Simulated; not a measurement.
Two structures of C$_{2}$H$_{6}$N$_{2}$, closed shell, reached by relaxing down either side of one saddle point (PBE0-D4/def2-TZVP). Energies are electronic, without zero-point energy. Program: an electronic-structure code. Basis: def2-TZVPP and def2-QZVPP. Cores are frozen in the correlated methods. Extrapolation: Hartree–Fock as exp(−7.88 √X), correlation as X^−2.97. First:

```xyz
10
angstrom
H -0.6903 -0.6249 2.0540
N 0.0279 -0.5268 1.3552
C -0.4098 -0.1062 0.1253
C 0.6933 0.2777 -0.8209
N -1.6567 -0.1127 -0.1310
H 0.9181 -0.1976 1.6836
H 1.3799 -0.5599 -0.9669
H 0.2877 0.5733 -1.7870
H 1.2733 1.1139 -0.4195
H -1.8236 0.1631 -1.0929
```

Second:

H1  (-2.005, -0.236, 1.006)
N2  (0.350, -0.693, 1.474)
C3  (-0.080, -0.138, 0.412)
C4  (0.745, 0.276, -0.775)
N5  (-1.410, 0.178, 0.307)
H6  (1.357, -0.809, 1.432)
H7  (1.794, 0.028, -0.621)
H8  (0.400, -0.232, -1.681)
H9  (0.656, 1.351, -0.945)
H10  (-1.809, 0.272, -0.610)
(Å)

(1) Which bonds change from the first to the second?

(2) Give the saddle point's structure and its height above each. (To be estimated.)

The T1 diagnostic stays at or below 0.017.

Answers

(1) C₂H₆N₂ (CC(=N)N) → C₂H₆N₂ (CC(=N)N); bonds formed: H1–N5; bonds broken: H1–N2.

(2) Computed: 46.27 kcal/mol above the first and 46.27 kcal/mol above the second (CCSD(T) at an estimated basis limit (MP2 extrapolated from triple and quadruple zeta, plus CCSD(T) − MP2 in triple zeta)).
H1  (-1.243, -0.461, 1.391)
N2  (0.086, -0.616, 1.380)
C3  (-0.183, -0.084, 0.202)
C4  (0.781, 0.290, -0.869)
N5  (-1.494, 0.078, 0.190)
H6  (0.997, -0.529, 1.807)
H7  (1.695, -0.300, -0.806)
H8  (0.336, 0.155, -1.855)
H9  (1.041, 1.346, -0.766)
H10  (-2.015, 0.121, -0.674)
(Å)

For scale, one of the runs: CCSD(T)/def2-TZVPP, 208 basis functions, launched by `dft run in.yaml --threads 4 --pin off --events-out ev --progress --plain --max-ram 9574MiB`. Time: 52 s of wall clock on 4 CPU threads of a Oxide Virtual Turin-like; the host was shared. Peak host memory: 3 GiB.
